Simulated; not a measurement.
Input for the program: R-CCSD(T)/6-31G on NaF, a point of a bond scan (R = 1.927 Å).

Input:
```yaml
crystal:
  periodic: [false, false, false]
  atoms:
    - {symbol: Na, position_ang: [-0.00000000, -0.00000000, -0.86715616]}
    - {symbol: F, position_ang: [0.00000000, 0.00000000, 1.05985753]}
basis:
  gaussian:
    orbitals: 6-31G
    pivot_positions_ang: [[-0.00000000, -0.00000000, -0.86715616], [0.00000000, 0.00000000, 1.05985753]]
magnetization: {spin_polarized: false}
correlation: {method: ccsd_t, electrons: outside_noble_gas}
scf: {lower_state_search: off}
output: {orbitals: {seedname: ./end}}
```

Output:

```
WARN dft: RAYON_NUM_THREADS=1 ignored (pool sized by the plan → 1); use --threads N
Functional definition: HF
these checks for a lower state are left out or cut short: stability, starts, cluster_reference, orbital_swaps, neighbouring_geometries, increment
integrals: 0.00 GiB planned
239 factors; integrals over basis functions are off by at most 1.8e-4 eV
mean field: 0.04 GiB planned
mean field evaluation 1: about -7107.7607 eV, gradient 3.7e1 eV
mean field evaluation 2: about -7107.7692 eV, gradient 3.7e1 eV
mean field evaluation 4: about -7110.0028 eV, gradient 5.6e-1 eV
mean field evaluation 8: about -7110.0054 eV, gradient 6.8e-5 eV
mean field -7110.00536254 eV, -261.2878777386 hartree, gradient 2.6e-6 eV, S^2 0.000000; 0 other end points of the search recorded, 0 dependent functions left out
6 core orbitals not correlated
reference -7110.00536254 eV, -261.2878777386 hartree; 4, 4 occupied and 12, 12 virtual orbitals, 239 factors
second order -3.63168522 eV of doubles, -0.00000000 eV of singles
coupled cluster: 0.04 GiB planned
cycle   1  -3.46900178 eV  change    1.6e-1 eV  update   8.5e-2
cycle   2  -3.57821270 eV  change   -1.1e-1 eV  update   3.5e-2
cycle   3  -3.61284457 eV  change   -3.5e-2 eV  update   2.2e-2
cycle   4  -3.62031097 eV  change   -7.5e-3 eV  update   8.0e-3
cycle   5  -3.61704289 eV  change    3.3e-3 eV  update   2.7e-3
cycle   6  -3.61395799 eV  change    3.1e-3 eV  update   1.3e-3
cycle   7  -3.61386405 eV  change    9.4e-5 eV  update   5.4e-4
cycle   8  -3.61423787 eV  change   -3.7e-4 eV  update   2.8e-4
cycle   9  -3.61431709 eV  change   -7.9e-5 eV  update   1.2e-4
cycle  10  -3.61433391 eV  change   -1.7e-5 eV  update   5.9e-5
cycle  11  -3.61433166 eV  change    2.2e-6 eV  update   1.9e-5
cycle  12  -3.61431957 eV  change    1.2e-5 eV  update   8.8e-6
cycle  13  -3.61431795 eV  change    1.6e-6 eV  update   2.8e-6
perturbative correction -0.03380410 eV, -0.0012422776 hartree
Total energy: -7113.65348458 eV, -261.4219437508 hartree
Checks for a lower state left out: stability, starts, cluster_reference, orbital_swaps, neighbouring_geometries, increment
```

Self-consistency was reached.

Cost: around 0.4 core-seconds (rough).
